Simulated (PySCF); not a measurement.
Compound: C3H6N2.
InChI=1S/C3H6N2/c1-4-3-5-2/h3H,1H2,2H3/b5-3+

Level of theory: EOM-IP-CCSD/aug-cc-pVDZ in PySCF, restricted Hartree–Fock reference, frozen core, non-relativistic, gas phase, PBE0-D3(BJ)/def2-SVP geometry.

Hartree–Fock orbital energies give these Koopmans values (eV): HOMO 10.37, HOMO-1 11.26, HOMO-2 11.99, HOMO-3 13.27, HOMO-4 15.00, HOMO-5 15.94, HOMO-6 16.97, HOMO-7 17.85.

Problem. What vertical ionisation energies does EOM-IP-CCSD give?

Solution. 
| leading hole (HF orbital) | Koopmans (eV) | EOM-IP-CCSD (eV) | change (eV) | one-hole share |
| --- | --- | --- | --- | --- |
| HOMO-1 | 11.26 | 9.68 | -1.58 | 0.94 |
| HOMO | 10.37 | 9.76 | -0.61 | 0.95 |
| HOMO-2 | 11.99 | 10.96 | -1.03 | 0.95 |
| HOMO-3 | 13.27 | 12.75 | -0.52 | 0.95 |
| HOMO-4 | 15.00 | 13.94 | -1.06 | 0.95 |
| HOMO-5 | 15.94 | 14.89 | -1.05 | 0.94 |
| HOMO-6 | 16.97 | 15.52 | -1.45 | 0.93 |
| HOMO-7 | 17.85 | 16.12 | -1.73 | 0.94 |

Problem. Does the order of the lines follow the orbital energies?

Solution. No: the HOMO-1 hole (9.68 eV) falls below the HOMO hole (9.76 eV). The corrections run from -1.73 to -0.52 eV, with a mean of -1.13 eV over the 8 lines; no line lies above its Koopmans value. Koopmans values leave out both the relaxation of the orbitals and the change in correlation energy.

Problem. At what kinetic energies would He I light (21.22 eV) eject these electrons?

Solution. 11.54 eV (HOMO-1), 11.46 eV (HOMO), 10.26 eV (HOMO-2), 8.47 eV (HOMO-3), 7.28 eV (HOMO-4), 6.33 eV (HOMO-5), 5.70 eV (HOMO-6), 5.10 eV (HOMO-7).

Lines less than 0.15 eV apart could change places at a higher level. One root was sought for each valence orbital with −ε under 21 eV, eight at most, so deeper holes and satellites are missing; no vibrational structure.

Hardware: an Arm Neoverse V1 with one thread, no GPU, shared host with 32 logical CPUs at a one-minute load of 23. Cost: 8.5 min of wall time, 3.0 GiB resident at most.

The values belong to the conformer `[CH2:1]=[N:2]/[CH:3]=[N:4]/[CH3:5]`: C1–N2–C3–N4 43°.
